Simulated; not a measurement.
Input (r2SCAN/def2-TZVPD):

Input:
```yaml
crystal:
  periodic: [false, false, false]
  atoms:
    - {symbol: N, position_ang: [-0.00000000, -0.00000000, -0.54544247]}
    - {symbol: N, position_ang: [0.00000000, 0.00000000, 0.54544247]}
basis:
  gaussian:
    orbitals: def2-TZVPD
hamiltonian:
  xc: {name: r2SCAN}
magnetization: {spin_polarized: true, initial_magnetization: 2}
```

End of the output:

```
Functional definition: r2SCAN
integrals: 0.01 GiB planned
358 factors; their error is unknown
mean field: 0.16 GiB planned
mean field evaluation 1: about -2970.6242 eV, gradient 2.1e1 eV
mean field evaluation 2: about -2971.0174 eV, gradient 1.9e1 eV
mean field evaluation 4: about -2972.3100 eV, gradient 1.0e-1 eV
mean field evaluation 8: about -2972.3104 eV, gradient 6.1e-3 eV
mean field evaluation 16: about -2971.5750 eV, gradient 1.1e1 eV
mean field evaluation 32: about -2972.0272 eV, gradient 5.6e-6 eV
mean field -2972.31042498 eV, -109.2303934136 hartree, gradient 2.1e-5 eV, S^2 2.007168; 7 other end points of the search recorded, 0 dependent functions left out
reference -2972.31043137 eV, -109.2303936484 hartree; 8, 6 occupied and 66, 68 virtual orbitals, 358 factors
Total energy: -2972.31043137 eV, -109.2303936484 hartree
```
